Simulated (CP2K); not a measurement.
**A workflow on C4H4S (SMILES CC1=C=CS1)**

Wanted: a structure relaxation (singlet C4H4S, DFTB2), then energy and forces (triplet C4H4S, DFTB2), then a geometry optimisation (triplet C4H4S, DFTB2), then energy and forces (singlet C4H4S, DFTB2), then energy and gradient (singlet C4H4S, DFTB2) of C4H4S. 

Program for the calculation: CP2K 2026.2.

7 further runs of the same task are left out: 3 that didn't finish, 4 set aside as unsound or not needed.

## Step 1: The molecule

The species is C4H4S (9 atoms), meant as a singlet with charge 0. SMILES: `CC1=C=CS1`. The coordinates come from a GFN2-xTB relaxation. The run starts from this shape.

Bond lengths: C1–C2 1.468 Å, C2–C3 1.337 Å, C3–C4 1.360 Å, C2–S5 1.869 Å, C4–S5 1.845 Å, C1–H6 1.090 Å, C1–H7 1.093 Å, C1–H8 1.089 Å, C4–H9 1.072 Å. Some angles: C1–C2–C3 139.7°, C1–C2–S5 127.4°, C3–C2–S5 73.1°, C2–C3–C4 121.6°, C3–C4–S5 73.5°, C2–S5–C4 78.7°, C2–C1–H6 108.3°, C2–C1–H7 113.0°, C2–C1–H8 109.7°, C3–C4–H9 127.6°.

## Step 2: A geometry optimisation at DFTB2 (run 1)

The input, job.inp:

```
&FORCE_EVAL
 METHOD QUICKSTEP
 &DFT
  &QS
   METHOD DFTB
   EPS_DEFAULT 1.0E-10
   &DFTB
    SELF_CONSISTENT T
    &PARAMETER
     PARAM_FILE_PATH DFTB/scc
     PARAM_FILE_NAME scc_parameter
     UFF_FORCE_FIELD uff_table
    &END
   &END
  &END
  &POISSON
   PERIODIC NONE
   POISSON_SOLVER ANALYTIC
  &END
  &SCF
   SCF_GUESS ATOMIC
   EPS_SCF 1.0E-06
   MAX_SCF 40
   &OT
    MINIMIZER CG
    PRECONDITIONER FULL_SINGLE_INVERSE
   &END
   &OUTER_SCF
    EPS_SCF 1.0E-06
    MAX_SCF 10
   &END
  &END
  &PRINT
   &MOMENTS
    PERIODIC F
    REFERENCE COM
    MAX_MOMENT 1
   &END
   &MULLIKEN OFF
   &END
   &HIRSHFELD OFF
   &END
  &END
 &END
 &SUBSYS
  &CELL
   ABC 12.2 12.5 15.3
   PERIODIC NONE
  &END
  &COORD
   UNIT bohr
   C     -0.2598373    -1.1508810    -2.7014391
   C     -0.4794235     0.3022239    -0.3482576
   C     -0.7547755    -0.0818818     2.1345590
   C     -0.2596673     1.7682545     3.8485028
   S      2.0518835     2.1612231     1.2681574
   H     -2.0398082    -2.1362598    -3.0208217
   H      1.2680062    -2.5411525    -2.6521928
   H      0.0695797     0.1307313    -4.2785667
   H      0.4040612     1.5477613     5.7500398
  &END
  &TOPOLOGY
   &CENTER_COORDINATES
   &END
  &END
 &END
&END

&MOTION
 &GEO_OPT
  OPTIMIZER LBFGS
  MAX_ITER 100
  MAX_FORCE 4.5E-04
  RMS_FORCE 3.0E-04
 &END
 &PRINT
  &TRAJECTORY
   &EACH
    GEO_OPT 1
   &END
  &END
  &FORCES ON
   &EACH
    GEO_OPT 1
   &END
  &END
  &RESTART OFF
  &END
  &RESTART_HISTORY OFF
  &END
 &END
&END

&GLOBAL
 PROJECT_NAME job
 RUN_TYPE GEO_OPT
 PRINT_LEVEL LOW
&END
```

On the command line:

```sh
OMP_NUM_THREADS=1 cp2k.psmp -i job.inp -o job.out
```

Output:

```text
CP2K| version string:                                       CP2K version 2026.2
 CP2K| Input file name                                                   job.inp

 GLOBAL| Basis set file name                                           BASIS_SET
 GLOBAL| Potential file name                                           POTENTIAL
 GLOBAL| Coordinate file name                                      __STD_INPUT__
 GLOBAL| Method name                                                        CP2K
 GLOBAL| Project name                                                        job
 GLOBAL| Run type                                                        GEO_OPT
 GLOBAL| FFT library                                                       FFTW3
 GLOBAL| Diagonalization library                                       ScaLAPACK
 GLOBAL| Global print level                                                  LOW
 GLOBAL| Total number of message passing processes                             1
 GLOBAL| Number of threads for this process                                    1
 GLOBAL| CPU model name                                 Intel(R) Xeon(R) 6975P-C

 GENERATE|  Preliminary Number of Bonds generated:                             0
 GENERATE|  Achieved consistency in connectivity generation.

 TOTAL NUMBERS AND MAXIMUM NUMBERS

  Total number of            - Atomic kinds:                                   3
                             - Atoms:                                          9
                             - Shell sets:                                     0
                             - Shells:                                        15
                             - Primitive Cartesian functions:                  0
                             - Cartesian basis functions:                     30
                             - Spherical basis functions:                     29

  Maximum angular momentum of the orbital basis functions:                     2

  LRI_AUX Basis:
  Total number of            - Shell sets:                                     0
                             - Shells:                                        15
                             - Primitive Cartesian functions:                  0
                             - Cartesian basis functions:                     30
                             - Spherical basis functions:                     29
                               Maximum angular momentum                        2

  RI_HXC Basis:
  Total number of            - Shell sets:                                     0
                             - Shells:                                        15
                             - Primitive Cartesian functions:                  0
                             - Cartesian basis functions:                     30
                             - Spherical basis functions:                     29
                               Maximum angular momentum                        2

  AUX_FIT ADMM-Basis:
  Total number of            - Shell sets:                                     0
                             - Shells:                                        15
                             - Primitive Cartesian functions:                  0
                             - Cartesian basis functions:                     30
                             - Spherical basis functions:                     29
                               Maximum angular momentum                        2

  Nuclear Basis:
  Total number of            - Quantum atomic kinds:                           0
                             - Quantum atoms:                                  0
                             - Shell sets:                                     0
                             - Shells:                                        15
                             - Primitive Cartesian functions:                  0
                             - Cartesian basis functions:                     30
                             - Spherical basis functions:                     29
                               Maximum angular momentum                        2

 SCF PARAMETERS         Density guess:                                    ATOMIC
                        --------------------------------------------------------
                        max_scf:                                              40
                        max_scf_history:                                       0
                        max_diis:                                              4
                        --------------------------------------------------------
                        eps_scf:                                        1.00E-06
                        eps_scf_history:                                0.00E+00
                        eps_diis:                                       0.00E+00
                        eps_eigval:                                     1.00E-05
                        --------------------------------------------------------
                        level_shift [a.u.]:                             0.000000
                        --------------------------------------------------------
                        Outer loop SCF in use
                        No variables optimised in outer loop
                        eps_scf                                         1.00E-06
                        max_scf                                               10
                        No outer loop optimization
                        step_size                                       5.00E-01

[... 51 lines left out ...]
  Dispersion energy:                                            0.00000000000000
[... 37 lines left out ...]
  Step     Update method      Time    Convergence         Total energy    Change
[... 19 lines left out ...]
 TB_DIPOLE| Dipole type                                             non-periodic
[... 40 lines left out ...]
  Electronic energy:                                            0.00383024044612
[... 11 lines left out ...]
 TB_DIPOLE| Derivative [a.u.]       0.00000000       0.00000000       0.00000000
[... 27 lines left out ...]
 OPT| RMS gradient is converged                                               NO
[... 46 lines left out ...]
  outer SCF loop converged in   1 iterations or   35 steps
[... 24 lines left out ...]
 OPT| Convergence limit for RMS step size                           0.0015000000
[... 48 lines left out ...]
  Repulsive potential energy:                                   0.20145508583177
[... 11 lines left out ...]
 TB_DIPOLE| Moment [Debye]          0.15753997      -0.99773335      -0.97289492
[... 27 lines left out ...]
 OPT| Convergence limit for RMS gradient                            0.0003000000
[... 46 lines left out ...]
  outer SCF iter =    1 RMS gradient =   0.85E-06 energy =        -10.6472467867
[... 22 lines left out ...]
 OPT| Maximum step size is converged                                          NO
[... 50 lines left out ...]
  Core Hamiltonian energy:                                    -10.85010609081977
[... 11 lines left out ...]
 TB_DIPOLE| Moment [a.u.]           0.10236598      -0.35795110      -0.39642887
[... 25 lines left out ...]
 OPT| Maximum gradient is converged                                           NO
[... 47 lines left out ...]
  Total energy:                                               -10.64760814449387
[... 23 lines left out ...]
 OPT| Convergence limit for maximum step size                       0.0030000000
[... 49 lines left out ...]
  *** SCF run converged in    13 steps ***
[... 12 lines left out ...]
 TB_DIPOLE| Ref. Point [Bohr]      12.03451837      12.91287086      14.57957062
[... 25 lines left out ...]
 OPT| Convergence limit for maximum gradient                        0.0004500000
[... 46 lines left out ...]
  Dispersion energy:                                            0.00000000000000
[... 19 lines left out ...]
 OPT| Total energy [hartree]                                      -10.6477079404
[... 47 lines left out ...]
  Step     Update method      Time    Convergence         Total energy    Change
[... 19 lines left out ...]
 TB_DIPOLE| Dipole type                                             non-periodic
[... 23 lines left out ...]
 OPT| RMS step size is converged                                              NO
[... 48 lines left out ...]
  Electronic energy:                                            0.00374250190648
[... 11 lines left out ...]
 TB_DIPOLE| Derivative [a.u.]       0.00000000       0.00000000       0.00000000
[... 27 lines left out ...]
 OPT| RMS gradient is converged                                               NO
[... 46 lines left out ...]
  outer SCF loop converged in   1 iterations or   21 steps
[... 24 lines left out ...]
 OPT| Convergence limit for RMS step size                           0.0015000000
[... 48 lines left out ...]
  Repulsive potential energy:                                   0.20167687714728
[... 11 lines left out ...]
 TB_DIPOLE| Moment [Debye]          0.27723797      -0.95489329      -1.14025605
[... 27 lines left out ...]
 OPT| Convergence limit for RMS gradient                            0.0003000000
[... 46 lines left out ...]
  outer SCF iter =    1 RMS gradient =   0.62E-06 energy =        -10.6477645513
[... 22 lines left out ...]
 OPT| Maximum step size is converged                                          NO
[... 50 lines left out ...]
  Core Hamiltonian energy:                                    -10.85361987443344
[... 11 lines left out ...]
 TB_DIPOLE| Moment [a.u.]           0.10942132      -0.37874392      -0.45625616
[... 25 lines left out ...]
 OPT| Maximum gradient is converged                                           NO
[... 47 lines left out ...]
  Total energy:                                               -10.64777153743630
[... 1 line left out ...]
  outer SCF iter =    1 RMS gradient =   0.77E-06 energy =        -10.6477715374
  outer SCF loop converged in   1 iterations or   19 steps

 TB_DIPOLE| Dipole type                                             non-periodic
 TB_DIPOLE| Ref. Point [Bohr]      12.02647679      12.90970129      14.58207503
 TB_DIPOLE| Moment [a.u.]           0.10863712      -0.37995817      -0.45768431
 TB_DIPOLE| Moment [Debye]          0.27612799      -0.96575725      -1.16331736
 TB_DIPOLE| Derivative [a.u.]       0.00000000       0.00000000       0.00000000

 ENERGY| Total FORCE_EVAL ( QS ) energy [hartree]            -10.647771537449231

 L-BFGS| At iterate   15    f= -1.06478D+01    |proj g|=  3.54954D-04

 OPT| **************************************************************************
 OPT| Step number                                                             15
 OPT| Optimization method                                                  LBFGS
 OPT| Total energy [hartree]                                      -10.6477715374
 OPT| Effective energy change [hartree]                            -0.0000030603
 OPT| Decrease in energy                                                     YES
 OPT| Used time [s]                                                        0.062
 OPT|
 OPT| Maximum step size                                             0.0026645304
 OPT| Convergence limit for maximum step size                       0.0030000000
 OPT| Maximum step size is converged                                         YES
 OPT|
 OPT| RMS step size                                                 0.0008482965
 OPT| Convergence limit for RMS step size                           0.0015000000
 OPT| RMS step size is converged                                             YES
 OPT|
 OPT| Maximum gradient                                              0.0003549536
 OPT| Convergence limit for maximum gradient                        0.0004500000
 OPT| Maximum gradient is converged                                          YES
 OPT|
 OPT| RMS gradient                                                  0.0001667818
 OPT| Convergence limit for RMS gradient                            0.0003000000
 OPT| RMS gradient is converged                                              YES
 OPT| **************************************************************************
 OPT| Estimated peak process memory after this step [MiB]                    188

 *******************************************************************************
 ***                    GEOMETRY OPTIMIZATION COMPLETED                      ***
 *******************************************************************************

 write_final_structure: Optimization converged, writing XYZ file gladly:
  job-FINAL-1_15.xyz

 write_final_structure: Optimization converged, writing CIF file gladly:
  job-FINAL-1_15.cif

 write_final_structure: Done!

                    Reevaluating energy at the minimum

 Extrapolation method: ASPC

 Number of electrons:                                                         26
 Number of occupied orbitals:                                                 13
 Number of molecular orbitals:                                                13

 Number of orbital functions:                                                 29
 Number of independent orbital functions:                                     29

 SCF WAVEFUNCTION OPTIMIZATION

  ----------------------------------- OT ---------------------------------------
  Minimizer      : CG                  : conjugate gradient
  Preconditioner : FULL_SINGLE_INVERSE : inversion of
                                         H + eS - 2*(Sc)(c^T*H*c+const)(Sc)^T
  Precond_solver : DEFAULT
  Line search    : 2PNT                : 2 energies, one gradient
  stepsize       :    0.08000000                  energy_gap     :    0.08000000
  eps_taylor     :   0.10000E-15                  max_taylor     :             4
  ----------------------------------- OT ---------------------------------------

  Step     Update method      Time    Convergence         Total energy    Change
  ------------------------------------------------------------------------------
     1 OT CG       0.80E-01    0.0     0.00052545       -10.6477609132 -1.06E+01
     - OT LS       0.18E+00    0.0                      -10.6477674371
     2 OT CG       0.18E+00    0.0     0.00022024       -10.6477705268 -9.61E-06
[... 15 lines of this table left out ...]
    10 OT CG       0.10E+00    0.0     0.00000063       -10.6477715374 -4.93E-11

  *** SCF run converged in    10 steps ***

  Core Hamiltonian energy:                                    -10.85393930441650
  Repulsive potential energy:                                   0.20238674427412
  Electronic energy:                                            0.00378102269957
  Dispersion energy:                                            0.00000000000000

  Total energy:                                               -10.64777153744280

  outer SCF iter =    1 RMS gradient =   0.63E-06 energy =        -10.6477715374
  outer SCF loop converged in   1 iterations or   19 steps

 TB_DIPOLE| Dipole type                                             non-periodic
 TB_DIPOLE| Ref. Point [Bohr]      12.02647679      12.90970129      14.58207503
 TB_DIPOLE| Moment [a.u.]           0.10863415      -0.37996120      -0.45768014
 TB_DIPOLE| Moment [Debye]          0.27612044      -0.96576495      -1.16330677
 TB_DIPOLE| Derivative [a.u.]       0.00000000       0.00000000       0.00000000

 ENERGY| Total FORCE_EVAL ( QS ) energy [hartree]            -10.647771537442800

 MEMORY| Estimated peak process memory [MiB]                                 188

 -------------------------------------------------------------------------------
 -                                                                             -
 -                                T I M I N G                                  -
 -                                                                             -
 -------------------------------------------------------------------------------
 SUBROUTINE                       CALLS  ASD         SELF TIME        TOTAL TIME
                                MAXIMUM       AVERAGE  MAXIMUM  AVERAGE  MAXIMUM
 CP2K                                 1  1.0    0.003    0.003    1.850    1.850
 cp_geo_opt                           1  2.0    0.000    0.000    1.827    1.827
 geoopt_lbfgs                         1  3.0    0.000    0.000    1.827    1.827
 cp_eval_at                          18  4.9    0.001    0.001    1.822    1.822
 qs_energies                         18  6.9    0.001    0.001    1.809    1.809
 cp_opt_gopt_step                    15  4.0    0.002    0.002    1.765    1.765
 qs_forces                           17  6.0    0.001    0.001    1.760    1.760
 scf_env_do_scf                      18  7.9    0.001    0.001    1.752    1.752
 scf_env_do_scf_inner_loop          492  8.9    0.016    0.016    1.651    1.651
 qs_scf_new_mos                     492  9.9    0.002    0.002    1.520    1.520
 qs_scf_loop_do_ot                  492 10.9    0.001    0.001    1.518    1.518
 ot_scf_mini                        492 11.9    0.003    0.003    1.410    1.410
 dbcsr_multiply_generic            7080 14.7    0.080    0.080    1.343    1.343
 ot_mini                            492 12.9    0.001    0.001    0.681    0.681
 make_m2s                         14160 15.7    0.043    0.043    0.667    0.667
 -------------------------------------------------------------------------------

 -------------------------------------------------------------------------------
```

Wall time 2.7 s (1 thread of Intel Xeon 6975P-C (Granite Rapids), shared host); peak memory 0.19 GiB.

Steps, from the record of the run:

| step | energy from the first frame kept (eV) | largest force (eV/Å) |
| --- | --- | --- |
| 1 | 0.0000 | 2.1110 |
| 2 | -0.0396 | 0.7348 |
| 3 | -0.0529 | 0.2984 |
| 4 | -0.0610 | 0.2770 |
| 5 | -0.0672 | 0.4102 |
| 6 | -0.0708 | 0.2414 |
| 7 | -0.0723 | 0.1403 |
| 8 | -0.0735 | 0.0761 |
| 9 | -0.0742 | 0.2099 |
| 10 | -0.0746 | 0.0463 |
| 11 | -0.0748 | 0.0415 |
| 12 | -0.0749 | 0.0259 |
| 13 | -0.0751 | 0.0457 |
| 14 | -0.0752 | 0.0458 |
| 15 | -0.0753 | 0.0233 |
| 16 | -0.0753 | 0.0233 |

After the run. Bond lengths: C1–C2 1.475 Å, C2–C3 1.390 Å, C3–C4 1.423 Å, C2–S5 1.809 Å, C4–S5 1.840 Å, C1–H6 1.099 Å, C1–H7 1.103 Å, C1–H8 1.098 Å, C4–H9 1.104 Å. Some angles: C1–C2–C3 136.4°, C1–C2–S5 129.4°, C3–C2–S5 77.4°, C2–C3–C4 112.8°, C3–C4–S5 75.6°, C2–S5–C4 79.9°, C2–C1–H6 109.7°, C2–C1–H7 112.5°, C2–C1–H8 110.9°, C3–C4–H9 119.2°.

(Part 1 of 4 ends here.)
